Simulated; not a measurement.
A nudged elastic band was laid between two geometries of AlCl$_{2}$H (4 atoms, charge 0, multiplicity 1).

These are results of RKS r2SCAN-D4/6-31G* in the program, not measurements.

```
movable images  : 5
climbing image  : yes
spring          : 5.0 eV/Å²
optimiser       : quadratic models (default)
start path      : through a guess of the saddle point
force threshold : 0.05 eV/Å
iteration limit : 60
end points      : relaxed
```

Image 0:

```xyz
4
Properties=species:S:1:pos:R:3
Al 0.321 0.000 0.340
H 0.088 0.000 1.894
Cl 2.255 0.000 -0.459
Cl -1.297 0.000 -0.986
```

Image 6:

```xyz
4
Properties=species:S:1:pos:R:3
Al -1.499 0.000 0.321
H 2.120 0.000 1.768
Cl 1.857 0.000 0.508
Cl -1.111 0.000 -1.808
```

(1) What changes between the two ends?

(2) Give the energies along the band, and the barrier.

(3) What is the geometry of the highest image?

The band took 10 iterations and of the order of 2.2 core-minutes.

Answers

(1) Bonds broken: Al1–H2, Al1–Cl3. Bonds formed: H2–Cl3. AlCl2H becomes AlCl + ClH.

(2) The forces met the threshold. The highest image is number 2 of 0 to 6, 292.5 kJ/mol above the first end and 58.0 kJ/mol above the last; the last end lies 234.5 kJ/mol above the first. Neighbouring images differ by up to 2.0 eV, so the band resolves the path poorly. A vibrational analysis at the climbing image gives one clearly imaginary mode, 861i cm⁻¹: a first-order saddle point. The orbitals stay closed-shell, which can raise the energy where a bond breaks towards radicals; this wasn't checked here.

| image | path coordinate (Å) | energy (kJ/mol) | Al1–H2 (Å) | Al1–Cl3 (Å) | H2–Cl3 (Å) |
| --- | --- | --- | --- | --- | --- |
| 0 | 0.00 | 0.0 | 1.57 | 2.09 | 3.20 |
| 1 | 0.79 | 103.5 | 1.54 | 2.16 | 2.38 |
| 2 | 1.58 | 292.5 | 1.71 | 2.58 | 1.64 |
| 3 | 2.43 | 243.3 | 2.62 | 3.43 | 1.30 |
| 4 | 3.28 | 238.5 | 2.77 | 3.89 | 1.30 |
| 5 | 4.14 | 237.5 | 3.47 | 3.71 | 1.29 |
| 6 | 5.00 | 234.5 | 3.90 | 3.36 | 1.29 |

(3) 
```xyz
4
Properties=species:S:1:pos:R:3
Al -0.426 0.000 0.572
H 1.079 0.000 1.391
Cl 2.117 0.000 0.125
Cl -1.403 0.000 -1.299
```

Time of the run: 2.2 min on 1 thread of Arm Neoverse V2, with other jobs on the host, peak memory 0.12 GiB.
